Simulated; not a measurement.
`C#CCC(=O)O` + CH₄ → `C#CCC(C)=O` + H₂O  (formal exchange of groups at a C–O bond)

Isolated molecules relaxed with PBE0-D4/def2-TZVP; ΔE leaves out vibrations. CBS: MP2 limit from def2 TZ/QZ plus the TZ coupled-cluster correction, frozen cores. This one scheme is used for every species. Functionals use def2-TZVPP. Each species was taken in one conformer, which may not be the lowest.

```csv
level,ΔE (kcal/mol)
BLYP-D4,12.2
r2SCAN-D4,13.0
BLYP,13.6
r2SCAN0,12.6
MP2/def2-SVP,16.1
SCS-MP2/def2-TZVPP,10.6
CCSD(T)/def2-TZVPP,10.5
CCSD/CBS(def2),9.0
```

(1) What does CCSD(T)/CBS give? (An estimate is asked.)

Largest T1 diagnostic among the species: 0.014.

Results:

(1) Computed: +9.0 kcal/mol. The listed levels differ from it by 3.2, 4.0, 4.6, 3.6, 7.1, 1.6, 1.5, 0.0 kcal/mol.

Leaving LDA and LC-ωPBE aside and taking each functional with its dispersion term where it has one, the values, not all of them listed here, spread over 1.7 kcal/mol, from PBE-QIDH to B97M-V. From BLYP to BHLYP (50 % exact exchange), in def2-TZVPP and without D4, ΔE moves by −1.0 kcal/mol. The D4 term adds −1.1 kcal/mol with B3LYP and −0.7 kcal/mol with PBE0; it sums over pairs of atoms, weighted by their polarisabilities, and B3LYP, whose exchange is more repulsive, gets the larger term.

B3LYP here is the variant with VWN-RPA as its local correlation; programs differ in this.

CCSD(T)/CBS has its own doubt, a few kJ/mol and more with outer-core shells, so smaller differences from it don't rank the levels.

Wall-clock times of runs on species here (3 to 12 atoms): BLYP-D4/def2-TZVPP single point (4 runs), 0.2 to 1.7 s each; r2SCAN-D4/def2-TZVPP single point (4 runs), 0.45 to 3.8 s each; B97M-V/def2-TZVPP single point (4 runs), 0.55 to 7 s each; PBE0-D4/def2-TZVP vibrational analysis (4 runs), 0.8 s to 1.9 min each. They ran on 2 to 4 threads of Intel Xeon 6975P-C (where recorded). Some hosts were shared with other jobs. The program was a development build.
